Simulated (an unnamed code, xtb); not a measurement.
## Isomers of C4H9O+ in order of energy

10 gas-phase structures of C4H9O+, found in a search over its isomers (lower ones may exist). Each was relaxed with GFN2-xTB; where two conformers were screened, the lower at r2SCAN-D4/def2-SVP is listed:

A. `CC[CH+]OC`, a singlet
B. `CC[C+](C)O`, a singlet
C. `CC(C)[CH+]O`, a singlet
D. `C[C+](C)CO`, a singlet
E. `C[C@@H]1CC[OH+]1`, a singlet
F. `CC1(C)C[OH+]1`, a singlet
G. `C[CH+]OCC`, a singlet
H. `CCC[CH+]O`, a singlet
I. `C1CC[OH+]C1`, a singlet
J. `CO[C+](C)C`, a singlet

Problem. Make a reasoned guess at their ranking by r2SCAN-D4/def2-SVP single-point energy.

Solution. Calculated order at r2SCAN-D4/def2-SVP: B (0.0), J (5.3), G (14.5), C (15.3), I (16.8), H (17.4), A (18.2), D (22.0), E (28.0), F (30.3) kcal/mol. Less than 1 kcal/mol parts G and C; I and H; H and A, so the order within those pairs means little.

Energies above the lowest of each column, in kcal/mol; the last columns are at PBE0-D3(BJ)/def2-SVP geometries and were run for some of them only (a dash: not run or not comparable):

```json
{"structure": "B", "GFN2-xTB": "3.2", "HF/STO-3G": "25.5", "r2SCAN-D4/def2-SVP": "0.0", "PBE0-D3(BJ)/def2-SVP": "0.0", "CCSD(T)/def2-SVP + ΔMP2/def2-TZVPP": "0.0"}
{"structure": "J", "GFN2-xTB": "0.0", "HF/STO-3G": "20.4", "r2SCAN-D4/def2-SVP": "5.3", "PBE0-D3(BJ)/def2-SVP": "6.3", "CCSD(T)/def2-SVP + ΔMP2/def2-TZVPP": "4.9"}
{"structure": "G", "GFN2-xTB": "11.7", "HF/STO-3G": "28.1", "r2SCAN-D4/def2-SVP": "14.5", "PBE0-D3(BJ)/def2-SVP": "14.4", "CCSD(T)/def2-SVP + ΔMP2/def2-TZVPP": "–"}
{"structure": "C", "GFN2-xTB": "19.8", "HF/STO-3G": "40.8", "r2SCAN-D4/def2-SVP": "15.3", "PBE0-D3(BJ)/def2-SVP": "14.8", "CCSD(T)/def2-SVP + ΔMP2/def2-TZVPP": "–"}
{"structure": "I", "GFN2-xTB": "6.6", "HF/STO-3G": "0.0", "r2SCAN-D4/def2-SVP": "16.8", "PBE0-D3(BJ)/def2-SVP": "–", "CCSD(T)/def2-SVP + ΔMP2/def2-TZVPP": "–"}
{"structure": "H", "GFN2-xTB": "20.1", "HF/STO-3G": "41.9", "r2SCAN-D4/def2-SVP": "17.4", "PBE0-D3(BJ)/def2-SVP": "–", "CCSD(T)/def2-SVP + ΔMP2/def2-TZVPP": "–"}
{"structure": "A", "GFN2-xTB": "14.3", "HF/STO-3G": "32.6", "r2SCAN-D4/def2-SVP": "18.2", "PBE0-D3(BJ)/def2-SVP": "–", "CCSD(T)/def2-SVP + ΔMP2/def2-TZVPP": "–"}
{"structure": "D", "GFN2-xTB": "20.1", "HF/STO-3G": "61.0", "r2SCAN-D4/def2-SVP": "22.0", "PBE0-D3(BJ)/def2-SVP": "–", "CCSD(T)/def2-SVP + ΔMP2/def2-TZVPP": "–"}
{"structure": "E", "GFN2-xTB": "20.0", "HF/STO-3G": "16.0", "r2SCAN-D4/def2-SVP": "28.0", "PBE0-D3(BJ)/def2-SVP": "–", "CCSD(T)/def2-SVP + ΔMP2/def2-TZVPP": "–"}
{"structure": "F", "GFN2-xTB": "19.9", "HF/STO-3G": "38.9", "r2SCAN-D4/def2-SVP": "30.3", "PBE0-D3(BJ)/def2-SVP": "–", "CCSD(T)/def2-SVP + ΔMP2/def2-TZVPP": "–"}
```

CCSD(T)/def2-SVP + ΔMP2/def2-TZVPP puts B lowest of those it was run on; GFN2-xTB picks J, HF/STO-3G picks I. Flexible structures stand in one conformer each, not always the lowest. Frequencies (PBE0-D3(BJ)/def2-SVP) were run for B, J alone. ΔMP2 is the change of the MP2 energy from the smaller to the larger basis.

Over these structures GFN2-xTB departs from r2SCAN-D4/def2-SVP by 4.3 kcal/mol on average once a common shift is removed. The r2SCAN-D4/def2-SVP energy: about 4.4 s on a shared host (unnamed code).
